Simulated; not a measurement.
Pulling on the Li1–Cl2 bond in LiCl (multiplicity 1 held). Energies count from the point at 2.017 Å.


Restricted levels (R-, RO-) in cc, def2 and unpolarised 6-31G sets keep to the state of the molecule at rest. U- levels take the lowest unrestricted solution at each point, which mixes spins at long bonds. Full CI gives the lowest state of the spin. Levels need not reach the same state.

Frozen-core correlation.

Codes used: the program with Gaussian orbitals. Each number belongs to the level named beside it.

Energies in kcal/mol.

```csv
R (Å),R-HF/6-31G,R-MP2/6-31G,R-SCS-MP2/6-31G,U-SCS-MP2/6-31G,U-CCSD(T)/6-31G,FCI/6-31G
1.613,43.8,45.0,44.9,44.9,45.2,45.2
1.815,10.8,11.4,11.4,11.4,11.5,11.5
2.017,0.0,0.0,0.0,0.0,0.0,0.0
2.219,-0.2,-0.6,-0.6,-0.6,-0.8,-0.8
2.420,4.7,3.9,3.9,3.9,3.7,3.6
2.723,15.7,14.6,14.5,14.5,14.2,14.2
3.025,27.5,26.3,26.3,26.3,25.9,25.8
3.529,45.4,44.4,44.3,44.3,43.8,43.8
4.034,59.7,59.2,59.1,59.1,58.5,58.5
4.639,72.8,72.9,72.9,72.9,72.1,72.2
5.445,85.5,86.4,86.4,88.6,91.5,85.0
6.454,96.5,98.2,98.1,89.1,90.3,90.2
8.067,107.5,108.7,108.6,89.2,90.4,90.5
```

Doubts at one or more of the structures used: a restricted determinant that unrestricted orbitals would lower (R-HF/6-31G, R-MP2/6-31G, R-SCS-MP2/6-31G); a spin-contaminated determinant (U-SCS-MP2/6-31G, U-CCSD(T)/6-31G); T1 above 0.05 (U-CCSD(T)/6-31G); the program's own flag: other amplitudes (U-CCSD(T)/6-31G).
